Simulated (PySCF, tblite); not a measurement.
# CH3F2NO, a complex of two parts: NMR shifts, interaction energy, infrared bands, spin-spin couplings and electronic excitations, part 2 of 3

tblite 0.8.0 and PySCF 2.14.0. Atoms count from 0, parts from 1. The steps go on from the part before.

### 6 Counterpoise and decomposition: PBE0-D3(BJ)/def2-TZVPD

Job settings and geometry (Å):

```
{"job": {"kind": "inter", "xc": "PBE0", "basis": "def2-TZVPD", "disp": "d3bj"}, "charge": 0, "multiplicity": 1, "parts": [{"atoms": "0-1", "charge": 0, "multiplicity": 1}, {"atoms": "2-7", "charge": 0, "multiplicity": 1}]}
F      0.545695     0.010390     0.400986
F     -0.685427    -0.000886    -0.217814
N     -0.752120    -2.439071    -2.535686
C      0.392163    -2.042485    -3.139288
O      1.405534    -1.726983    -2.559237
H     -0.792398    -2.484644    -1.526825
H     -1.565665    -2.700038    -3.070126
H      0.308565    -2.034674    -4.250702
```

Method: PBE0-D3(BJ)/def2-TZVPD interaction energy, counterpoise and uncorrected, gas phase.

What it wrote:

```text
part 1, own basis, geometry of the cluster
coarse grid: 2176 points
cycle   1  E = -199.3948225877  dE =  9.193e-02  |g| = 2.763e-01  |ddm| = 1.052e+00
cycle   2  E = -199.4013490490  dE = -6.526e-03  |g| = 1.373e-01  |ddm| = 1.363e-01
cycle   3  E = -199.4036626407  dE = -2.314e-03  |g| = 2.289e-02  |ddm| = 5.058e-02
cycle   4  E = -199.4037256102  dE = -6.297e-05  |g| = 8.081e-03  |ddm| = 1.132e-02
cycle   5  E = -199.4037338184  dE = -8.208e-06  |g| = 1.818e-04  |ddm| = 3.280e-03
final grid: 23208 points
cycle   6  E = -199.4096258142  dE = -8.185e-06  |g| = 1.325e-03  |ddm| = 9.129e-03
cycle   7  E = -199.4096258662  dE = -5.198e-08  |g| = 1.103e-03  |ddm| = 9.725e-04
cycle   8  E = -199.4096260223  dE = -1.562e-07  |g| = 6.778e-05  |ddm| = 4.504e-04
cycle   9  E = -199.4096260229  dE = -5.987e-10  |g| = 1.777e-05  |ddm| = 2.969e-05
converged SCF energy = -199.4096260229

part 2, own basis, geometry of the cluster
coarse grid: 5096 points
cycle   1  E = -169.6529969716  dE =  4.673e-01  |g| = 8.087e-01  |ddm| = 1.763e+00
cycle   2  E = -169.0214904176  dE =  6.315e-01  |g| = 1.918e+00  |ddm| = 2.906e+00
cycle   3  E = -169.7791921726  dE = -7.577e-01  |g| = 1.591e-01  |ddm| = 2.658e+00
cycle   4  E = -169.7822668843  dE = -3.075e-03  |g| = 1.088e-01  |ddm| = 1.356e-01
cycle   5  E = -169.7845451807  dE = -2.278e-03  |g| = 1.160e-02  |ddm| = 5.477e-02
cycle   6  E = -169.7845716633  dE = -2.648e-05  |g| = 4.482e-03  |ddm| = 8.441e-03
cycle   7  E = -169.7845762149  dE = -4.552e-06  |g| = 1.043e-03  |ddm| = 3.896e-03
final grid: 49528 points
cycle   8  E = -169.7786627492  dE = -9.821e-06  |g| = 1.126e-02  |ddm| = 4.800e-02
cycle   9  E = -169.7785893890  dE =  7.336e-05  |g| = 2.278e-02  |ddm| = 1.513e-02
cycle  10  E = -169.7786854481  dE = -9.606e-05  |g| = 1.459e-03  |ddm| = 1.092e-02
cycle  11  E = -169.7786858725  dE = -4.244e-07  |g| = 1.948e-04  |ddm| = 8.276e-04
cycle  12  E = -169.7786858792  dE = -6.721e-09  |g| = 1.028e-04  |ddm| = 1.662e-04
cycle  13  E = -169.7786858813  dE = -2.093e-09  |g| = 1.952e-05  |ddm| = 5.752e-05
cycle  14  E = -169.7786858814  dE = -8.342e-11  |g| = 3.121e-06  |ddm| = 1.621e-05
converged SCF energy = -169.7786858814

part 1, own basis, relaxed alone
coarse grid: 2176 points
cycle   1  E = -199.3949384076  dE =  9.182e-02  |g| = 2.764e-01  |ddm| = 1.052e+00
cycle   2  E = -199.4014673892  dE = -6.529e-03  |g| = 1.374e-01  |ddm| = 1.363e-01
cycle   3  E = -199.4037823824  dE = -2.315e-03  |g| = 2.290e-02  |ddm| = 5.059e-02
cycle   4  E = -199.4038453894  dE = -6.301e-05  |g| = 8.080e-03  |ddm| = 1.132e-02
cycle   5  E = -199.4038535948  dE = -8.205e-06  |g| = 1.817e-04  |ddm| = 3.279e-03
final grid: 23208 points
cycle   6  E = -199.4096320155  dE = -7.843e-06  |g| = 1.274e-03  |ddm| = 8.102e-03
cycle   7  E = -199.4096320687  dE = -5.325e-08  |g| = 1.043e-03  |ddm| = 8.926e-04
cycle   8  E = -199.4096322076  dE = -1.389e-07  |g| = 7.380e-05  |ddm| = 4.302e-04
cycle   9  E = -199.4096322083  dE = -6.997e-10  |g| = 1.952e-05  |ddm| = 3.143e-05
converged SCF energy = -199.4096322083

part 2, own basis, relaxed alone
coarse grid: 5096 points
cycle   1  E = -169.6530777902  dE =  4.676e-01  |g| = 8.084e-01  |ddm| = 1.763e+00
cycle   2  E = -169.0223898224  dE =  6.307e-01  |g| = 1.917e+00  |ddm| = 2.896e+00
cycle   3  E = -169.7791785359  dE = -7.568e-01  |g| = 1.591e-01  |ddm| = 2.647e+00
cycle   4  E = -169.7822557340  dE = -3.077e-03  |g| = 1.087e-01  |ddm| = 1.357e-01
cycle   5  E = -169.7845268248  dE = -2.271e-03  |g| = 1.160e-02  |ddm| = 5.470e-02
cycle   6  E = -169.7845532925  dE = -2.647e-05  |g| = 4.483e-03  |ddm| = 8.439e-03
cycle   7  E = -169.7845578455  dE = -4.553e-06  |g| = 1.041e-03  |ddm| = 3.896e-03
final grid: 49528 points
cycle   8  E = -169.7786662180  dE = -9.751e-06  |g| = 1.128e-02  |ddm| = 4.906e-02
cycle   9  E = -169.7785923729  dE =  7.385e-05  |g| = 2.285e-02  |ddm| = 1.524e-02
cycle  10  E = -169.7786889862  dE = -9.661e-05  |g| = 1.438e-03  |ddm| = 1.095e-02
cycle  11  E = -169.7786893992  dE = -4.130e-07  |g| = 1.947e-04  |ddm| = 8.194e-04
cycle  12  E = -169.7786894060  dE = -6.776e-09  |g| = 1.017e-04  |ddm| = 1.644e-04
cycle  13  E = -169.7786894080  dE = -2.050e-09  |g| = 1.994e-05  |ddm| = 5.677e-05
cycle  14  E = -169.7786894081  dE = -8.640e-11  |g| = 3.091e-06  |ddm| = 1.612e-05
converged SCF energy = -169.7786894081

cluster
final grid: 72736 points
cycle   1  E = -369.1885731142  dE = -2.973e-04  |g| = 1.863e-02  |ddm| = 2.557e-01
cycle   2  E = -369.1883758476  dE =  1.973e-04  |g| = 4.143e-02  |ddm| = 2.555e-02
cycle   3  E = -369.1886322551  dE = -2.564e-04  |g| = 1.782e-03  |ddm| = 1.496e-02
cycle   4  E = -369.1886326877  dE = -4.326e-07  |g| = 5.759e-04  |ddm| = 1.099e-03
cycle   5  E = -369.1886327406  dE = -5.289e-08  |g| = 2.237e-04  |ddm| = 3.926e-04
cycle   6  E = -369.1886327473  dE = -6.685e-09  |g| = 1.585e-04  |ddm| = 2.073e-04
cycle   7  E = -369.1886327518  dE = -4.545e-09  |g| = 2.747e-05  |ddm| = 8.447e-05
cycle   8  E = -369.1886327519  dE = -1.357e-10  |g| = 8.324e-06  |ddm| = 1.626e-05
converged SCF energy = -369.1886327519

part 1 in the basis of the cluster
final grid: 72736 points
cycle   1  E = -199.4096718477  dE = -4.548e-05  |g| = 3.326e-04  |ddm| = 1.483e-01
cycle   2  E = -199.4096718837  dE = -3.603e-08  |g| = 6.013e-05  |ddm| = 4.877e-03
cycle   3  E = -199.4096718829  dE =  8.393e-10  |g| = 9.845e-05  |ddm| = 1.950e-04
cycle   4  E = -199.4096718842  dE = -1.345e-09  |g| = 2.123e-05  |ddm| = 4.080e-05
cycle   5  E = -199.4096718843  dE = -6.338e-11  |g| = 8.206e-07  |ddm| = 7.981e-06
converged SCF energy = -199.4096718843

part 2 in the basis of the cluster
final grid: 72736 points
cycle   1  E = -169.7787264220  dE = -4.086e-05  |g| = 4.212e-04  |ddm| = 1.860e-01
cycle   2  E = -169.7787265688  dE = -1.469e-07  |g| = 1.723e-04  |ddm| = 9.414e-03
cycle   3  E = -169.7787265694  dE = -5.145e-10  |g| = 1.798e-04  |ddm| = 5.498e-04
cycle   4  E = -169.7787265755  dE = -6.125e-09  |g| = 4.585e-05  |ddm| = 1.550e-04
cycle   5  E = -169.7787265759  dE = -3.751e-10  |g| = 6.376e-06  |ddm| = 2.540e-05
converged SCF energy = -169.7787265759

Interaction energy (kcal/mol)
  counterpoise       -0.535
  uncorrected        -0.589
  dispersion part    -0.388
  deformation         0.006
  binding            -0.529

Decomposition of the uncorrected value (kcal/mol)
  electrostatic      -0.262
  Pauli               0.285
  orbital            -0.224
  dispersion         -0.388

Charge of each part in the cluster: 0.000 -0.000
```

It took 17 s on 1 thread of Arm Neoverse V2, shared host; peak memory 0.64 GiB.

Counterpoise interaction energy: -0.53 kcal/mol.

### 7 Infrared spectrum: PBE0-D3(BJ)/def2-SVPD

Job settings and geometry (Å):

```
{"job": {"kind": "irdft", "xc": "PBE0", "basis": "def2-SVPD", "disp": "d3bj", "grid": 2}, "charge": 0, "multiplicity": 1, "parts": [{"atoms": "0-1", "charge": 0, "multiplicity": 1}, {"atoms": "2-7", "charge": 0, "multiplicity": 1}]}
F      0.545695     0.010390     0.400986
F     -0.685427    -0.000886    -0.217814
N     -0.752120    -2.439071    -2.535686
C      0.392163    -2.042485    -3.139288
O      1.405534    -1.726983    -2.559237
H     -0.792398    -2.484644    -1.526825
H     -1.565665    -2.700038    -3.070126
H      0.308565    -2.034674    -4.250702
```

With the program's defaults for keys left out, this is: PBE0-D3(BJ)/def2-SVPD harmonic vibrations by differences of gradients, gas phase.

What it wrote:

```text
coarse grid: 7272 points
cycle   1  E = -368.5900288500  dE =  5.299e-01  |g| = 8.024e-01  |ddm| = 3.170e+00
cycle   2  E = -365.6774760018  dE =  2.913e+00  |g| = 2.810e+00  |ddm| = 3.375e+00
cycle   3  E = -368.6696724157  dE = -2.992e+00  |g| = 5.259e-01  |ddm| = 3.246e+00
cycle   4  E = -368.7096854546  dE = -4.001e-02  |g| = 2.520e-01  |ddm| = 3.668e-01
cycle   5  E = -368.7214407998  dE = -1.176e-02  |g| = 9.306e-02  |ddm| = 1.954e-01
cycle   6  E = -368.7226816385  dE = -1.241e-03  |g| = 6.122e-02  |ddm| = 9.309e-02
cycle   7  E = -368.7232884008  dE = -6.068e-04  |g| = 1.023e-02  |ddm| = 3.686e-02
cycle   8  E = -368.7233044389  dE = -1.604e-05  |g| = 3.847e-03  |ddm| = 9.586e-03
cycle   9  E = -368.7233076618  dE = -3.223e-06  |g| = 8.611e-04  |ddm| = 3.992e-03
final grid: 72736 points
cycle  10  E = -368.7705066141  dE =  1.193e-06  |g| = 1.105e-02  |ddm| = 4.241e-02
cycle  11  E = -368.7704300870  dE =  7.653e-05  |g| = 2.255e-02  |ddm| = 2.351e-02
cycle  12  E = -368.7705303885  dE = -1.003e-04  |g| = 1.276e-03  |ddm| = 1.679e-02
cycle  13  E = -368.7705307270  dE = -3.385e-07  |g| = 1.750e-04  |ddm| = 1.178e-03
cycle  14  E = -368.7705307303  dE = -3.334e-09  |g| = 1.446e-04  |ddm| = 2.136e-04
cycle  15  E = -368.7705307336  dE = -3.308e-09  |g| = 4.373e-05  |ddm| = 9.674e-05
cycle  16  E = -368.7705307339  dE = -3.465e-10  |g| = 1.082e-05  |ddm| = 3.458e-05
converged SCF energy = -368.7705307339

mode    cm-1     km/mol
  1     -26.2      0.82
  2     -23.4      3.64
  3      24.9      6.51
  4      44.3      8.12
  5      47.8      1.36
  6     349.2    200.72
  7     569.9     11.40
  8     646.8     22.95
  9    1051.1      1.55
 10    1061.2      1.37
 11    1071.2      0.12
 12    1289.2     93.93
 13    1417.5      4.00
 14    1611.1     68.77
 15    1851.2    428.36
 16    2969.1     88.72
 17    3620.2     44.40
 18    3764.9     54.87
```

Run time: 4.6 min. Hardware: 1 thread of Arm Neoverse V2, shared host; peak memory 0.63 GiB.

The strongest bands and the atoms that carry them:

```tsv
cm⁻¹	km/mol	atoms
349	200.7	H6 60 %, H5 22 %, N2 18 %
1289	93.9	C3 41 %, N2 24 %, H5 24 %
1611	68.8	H6 42 %, H5 34 %, N2 18 %
1851	428.4	C3 62 %, O4 31 %
2969	88.7	H7 92 %
3765	54.9	H6 56 %, H5 34 %
```

Strongest bands of the parts alone (cm⁻¹, km/mol): part 1: 1072 (0); part 2: 346 (197), 1289 (95), 1852 (454).

On forming the cluster at 298.15 K and 1 atm (harmonic, kcal/mol): zero-point energy +0.16, all enthalpy terms beyond the electronic energy -0.30, −TΔS +8.63. 2 imaginary modes are left out of these sums, so they are rough.

### 8 Spin-spin couplings: B3LYP/pcJ-1

Job settings and geometry (Å):

```
{"job": {"kind": "j", "xc": "B3LYP", "basis": "pcJ-1"}, "charge": 0, "multiplicity": 1, "parts": [{"atoms": "0-1", "charge": 0, "multiplicity": 1}, {"atoms": "2-7", "charge": 0, "multiplicity": 1}]}
F      0.545695     0.010390     0.400986
F     -0.685427    -0.000886    -0.217814
N     -0.752120    -2.439071    -2.535686
C      0.392163    -2.042485    -3.139288
O      1.405534    -1.726983    -2.559237
H     -0.792398    -2.484644    -1.526825
H     -1.565665    -2.700038    -3.070126
H      0.308565    -2.034674    -4.250702
```

Method: B3LYP/pcJ-1 indirect spin-spin coupling, non-relativistic, gas phase.

What it wrote:

```text
coarse grid: 7272 points
cycle   1  E = -369.2134978183  dE =  5.390e-01  |g| = 9.008e-01  |ddm| = 2.234e+00
cycle   2  E = -366.1316035262  dE =  3.082e+00  |g| = 2.950e+00  |ddm| = 2.821e+00
cycle   3  E = -369.3034598443  dE = -3.172e+00  |g| = 6.312e-01  |ddm| = 2.706e+00
cycle   4  E = -369.3489955039  dE = -4.554e-02  |g| = 2.932e-01  |ddm| = 2.920e-01
cycle   5  E = -369.3613025727  dE = -1.231e-02  |g| = 1.412e-01  |ddm| = 1.289e-01
cycle   6  E = -369.3646563459  dE = -3.354e-03  |g| = 6.794e-02  |ddm| = 1.119e-01
cycle   7  E = -369.3652586626  dE = -6.023e-04  |g| = 2.716e-02  |ddm| = 3.729e-02
cycle   8  E = -369.3653496193  dE = -9.096e-05  |g| = 1.154e-02  |ddm| = 1.374e-02
cycle   9  E = -369.3653721728  dE = -2.255e-05  |g| = 2.390e-03  |ddm| = 6.973e-03
cycle  10  E = -369.3653733168  dE = -1.144e-06  |g| = 2.559e-04  |ddm| = 1.651e-03
final grid: 72736 points
cycle  11  E = -369.4129374785  dE = -1.258e-04  |g| = 5.462e-03  |ddm| = 8.698e-03
cycle  12  E = -369.4129243833  dE =  1.310e-05  |g| = 9.763e-03  |ddm| = 7.747e-03
cycle  13  E = -369.4129418163  dE = -1.743e-05  |g| = 1.648e-03  |ddm| = 6.343e-03
cycle  14  E = -369.4129422615  dE = -4.452e-07  |g| = 5.614e-04  |ddm| = 1.434e-03
cycle  15  E = -369.4129423102  dE = -4.872e-08  |g| = 1.624e-04  |ddm| = 3.292e-04
cycle  16  E = -369.4129423147  dE = -4.479e-09  |g| = 4.393e-05  |ddm| = 8.664e-05
cycle  17  E = -369.4129423150  dE = -2.397e-10  |g| = 1.946e-05  |ddm| = 2.412e-05
converged SCF energy = -369.4129423150

Indirect spin-spin couplings (Hz)
  i      j    bonds     total        FC       PSO       DSO        SD
  0 F    1 F    1  13516.312   -99.821  8801.347     2.665  4812.121
  0 F    4 O   99     -0.162    -0.391     0.280    -0.064     0.013
  0 F    5 H   99      0.799    -0.092     1.616     0.476    -1.202
  0 F    6 H   99      0.379    -0.043     1.627    -1.051    -0.154
  1 F    3 C   99     -0.473    -0.242    -0.369     0.037     0.101
  1 F    5 H   99     -1.529     0.402    -4.711     1.600     1.181
  1 F    6 H   99     -0.755    -0.141    -0.337    -0.411     0.135
  1 F    7 H   99      0.594     1.096    -0.082    -0.607     0.186
  2 N    3 C    1    -16.216   -19.642     3.493    -0.094     0.027
  2 N    4 O    2      0.030     1.895    -2.934    -0.026     1.095
  2 N    5 H    1    -95.023   -92.227    -2.182    -0.313    -0.301
  2 N    6 H    1    -95.271   -92.170    -2.468    -0.282    -0.350
  2 N    7 H    2    -22.304   -22.764     0.321     0.144    -0.005
  3 C    4 O    1     27.311    15.718    13.697    -0.068    -2.036
  3 C    5 H    2     -1.621    -0.255    -0.608    -0.593    -0.166
  3 C    6 H    2      5.923     7.169    -0.548    -0.638    -0.060
  3 C    7 H    1    194.186   193.356    -0.541     1.102     0.268
  4 O    5 H    3      1.522    -0.649     1.638     0.111     0.422
  4 O    6 H    3     -0.802    -2.394     0.969     0.476     0.147
  4 O    7 H    2     -6.925    -8.624     1.443     0.412    -0.155
  5 H    6 H    2      6.940     6.261     6.604    -5.905    -0.021
  5 H    7 H    3     15.116    15.435     3.669    -3.970    -0.019
  6 H    7 H    3      0.926     1.106     0.133    -0.463     0.151

== part 1 alone, relaxed ==
coarse grid: 2176 points
cycle   1  E = -199.4806832850  dE =  7.529e-02  |g| = 2.655e-01  |ddm| = 1.166e+00
cycle   2  E = -199.4868593426  dE = -6.176e-03  |g| = 1.300e-01  |ddm| = 1.418e-01
cycle   3  E = -199.4888624924  dE = -2.003e-03  |g| = 1.447e-02  |ddm| = 4.987e-02
cycle   4  E = -199.4888825684  dE = -2.008e-05  |g| = 7.146e-03  |ddm| = 8.778e-03
cycle   5  E = -199.4888884746  dE = -5.906e-06  |g| = 6.048e-05  |ddm| = 2.958e-03
final grid: 23208 points
cycle   6  E = -199.5057307523  dE = -6.233e-05  |g| = 1.441e-03  |ddm| = 2.770e-03
cycle   7  E = -199.5057307830  dE = -3.073e-08  |g| = 8.471e-04  |ddm| = 7.727e-04
cycle   8  E = -199.5057308610  dE = -7.806e-08  |g| = 2.198e-04  |ddm| = 4.425e-04
cycle   9  E = -199.5057308667  dE = -5.620e-09  |g| = 2.148e-05  |ddm| = 9.255e-05
cycle  10  E = -199.5057308667  dE = -5.551e-11  |g| = 7.365e-07  |ddm| = 7.896e-06
converged SCF energy = -199.5057308667

Indirect spin-spin couplings (Hz)
  i      j    bonds     total        FC       PSO       DSO        SD
  0 F    1 F    1  13497.733  -105.323  8794.085     2.408  4806.563

== part 2 alone, relaxed ==
coarse grid: 5096 points
cycle   1  E = -169.7328283103  dE =  4.592e-01  |g| = 8.604e-01  |ddm| = 1.897e+00
cycle   2  E = -168.9357829337  dE =  7.970e-01  |g| = 2.120e+00  |ddm| = 2.712e+00
cycle   3  E = -169.8664784211  dE = -9.307e-01  |g| = 2.134e-01  |ddm| = 2.298e+00
cycle   4  E = -169.8724693293  dE = -5.991e-03  |g| = 1.394e-01  |ddm| = 1.989e-01
cycle   5  E = -169.8761065822  dE = -3.637e-03  |g| = 1.679e-02  |ddm| = 7.114e-02
cycle   6  E = -169.8761595018  dE = -5.292e-05  |g| = 6.428e-03  |ddm| = 1.247e-02
cycle   7  E = -169.8761688614  dE = -9.360e-06  |g| = 1.141e-03  |ddm| = 5.667e-03
final grid: 49528 points
cycle   8  E = -169.9064818938  dE = -5.927e-05  |g| = 7.337e-03  |ddm| = 8.679e-03
cycle   9  E = -169.9064501277  dE =  3.177e-05  |g| = 1.486e-02  |ddm| = 1.191e-02
cycle  10  E = -169.9064909988  dE = -4.087e-05  |g| = 1.571e-03  |ddm| = 9.296e-03
cycle  11  E = -169.9064914324  dE = -4.336e-07  |g| = 4.072e-04  |ddm| = 1.320e-03
cycle  12  E = -169.9064914580  dE = -2.557e-08  |g| = 1.356e-04  |ddm| = 2.447e-04
cycle  13  E = -169.9064914619  dE = -3.912e-09  |g| = 1.532e-05  |ddm| = 8.137e-05
cycle  14  E = -169.9064914619  dE = -4.951e-11  |g| = 1.893e-06  |ddm| = 1.507e-05
converged SCF energy = -169.9064914619

Indirect spin-spin couplings (Hz)
  i      j    bonds     total        FC       PSO       DSO        SD
  0 N    1 C    1    -16.160   -19.586     3.486    -0.088     0.028
  0 N    2 O    2      0.034     1.880    -2.917    -0.029     1.100
  0 N    3 H    1    -94.663   -91.843    -2.240    -0.279    -0.301
  0 N    4 H    1    -95.567   -92.488    -2.465    -0.265    -0.349
  0 N    5 H    2    -22.420   -22.882     0.310     0.156    -0.005
  1 C    2 O    1     27.357    15.764    13.688    -0.060    -2.035
  1 C    3 H    2     -1.662    -0.283    -0.559    -0.656    -0.165
  1 C    4 H    2      5.942     7.194    -0.521    -0.671    -0.060
  1 C    5 H    1    194.079   193.255    -0.516     1.072     0.269
  2 O    3 H    3      1.544    -0.657     1.629     0.145     0.428
  2 O    4 H    3     -0.795    -2.378     0.945     0.492     0.146
  2 O    5 H    2     -6.961    -8.661     1.426     0.429    -0.156
  3 H    4 H    2      6.913     6.281     6.793    -6.138    -0.022
  3 H    5 H    3     15.093    15.443     3.795    -4.126    -0.019
  4 H    5 H    3      0.912     1.108     0.198    -0.545     0.151
```

It took 19 s on 1 thread of Arm Neoverse V2, shared host; peak memory 0.77 GiB.

Beyond four bonds or across contacts, the largest of 1 Hz or more: F1–H5 -1.5 Hz.

Couplings of 1 Hz or more over one to four bonds, nine at most for each number (isotopes 13C, 19F, 1H, 15N, 17O):

```tsv
pair	bonds	J (Hz)	Fermi contact (Hz)	dihedral (°)
F0–F1	1	13516.3	-99.8	–
C3–H7	1	194.2	193.4	–
N2–H6	1	-95.3	-92.2	–
N2–H5	1	-95.0	-92.2	–
C3–O4	1	27.3	15.7	–
N2–C3	1	-16.2	-19.6	–
N2–H7	2	-22.3	-22.8	–
H5–H6	2	6.9	6.3	–
O4–H7	2	-6.9	-8.6	–
C3–H6	2	5.9	7.2	–
C3–H5	2	-1.6	-0.3	–
H5–H7	3	15.1	15.4	180
O4–H5	3	1.5	-0.6	0
```

Quadrupole couplings from the field gradients of the same density:

```tsv
atom	isotope	eQq/h (MHz)	η
O4	17O	9.731	0.09
N2	14N	-4.648	0.04
```

What binding changes (parts relaxed alone, same level, their own basis):

```tsv
pair	alone (Hz)	in the cluster	change (Hz)
F0–F1	13497.7	13516.3	+18.6
N2–H5	-94.7	-95.0	-0.4
N2–H6	-95.6	-95.3	+0.3
N2–H7	-22.4	-22.3	+0.1
C3–H7	194.1	194.2	+0.1
N2–C3	-16.2	-16.2	-0.1
```

(Part 2 of 3 ends here.)
